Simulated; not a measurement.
C2H6S, charge -1, doublet, at the geometry of the source list (a state made from the parent by changing its charge; the spin is typed, not shown lowest) (a gas-phase anion, which may not be bound at this level); B3LYP/6-31G run with an electronic-structure code.

The input:
Input:
```yaml
crystal:
  periodic: [false, false, false]
  atoms:
    - {symbol: C, position_ang: [-0.79640000, 0.53010000, 0.05840000]}
    - {symbol: C, position_ang: [0.09700000, -0.67710000, -0.14880000]}
    - {symbol: S, position_ang: [1.71710000, -0.49070000, 0.67610000]}
    - {symbol: H, position_ang: [-1.76070000, 0.36040000, -0.41580000]}
    - {symbol: H, position_ang: [-0.34760000, 1.42080000, -0.37700000]}
    - {symbol: H, position_ang: [-0.95460000, 0.70670000, 1.11970000]}
    - {symbol: H, position_ang: [-0.33710000, -1.56940000, 0.30160000]}
    - {symbol: H, position_ang: [0.27990000, -0.86670000, -1.20670000]}
    - {symbol: H, position_ang: [2.10240000, 0.58600000, -0.00740000]}
basis:
  gaussian:
    orbitals: 6-31G
    point_charges:
      - {charge: 1.0, position_ang: [1.6331, 0.1020, 4.9175]}
hamiltonian:
  xc: b3lyp
total_charge: -1
magnetization: {spin_polarized: true, initial_magnetization: 1}
```

It wrote (shortened):

```
Functional definition: B3LYP
586 factors; integrals over basis functions are off by at most 2.4e-4 eV
mean field evaluation 1: about -13004.8607 eV, gradient 1.4e1 eV
mean field evaluation 2: about -13004.6793 eV, gradient 1.5e1 eV
mean field evaluation 4: about -13005.9147 eV, gradient 9.0e-1 eV
mean field evaluation 8: about -13006.1086 eV, gradient 6.5e-2 eV
mean field evaluation 16: about -13006.1088 eV, gradient 2.8e-4 eV
mean field -13006.10879773 eV, -477.9656824593 hartree, gradient 8.0e-6 eV, S^2 0.751292; 2 other end points of the search recorded, 0 dependent functions left out
reference -13006.10901508 eV, -477.9656904468 hartree; 18, 17 occupied and 25, 26 virtual orbitals, 586 factors
Total energy: -13006.10901508 eV, -477.9656904468 hartree
```
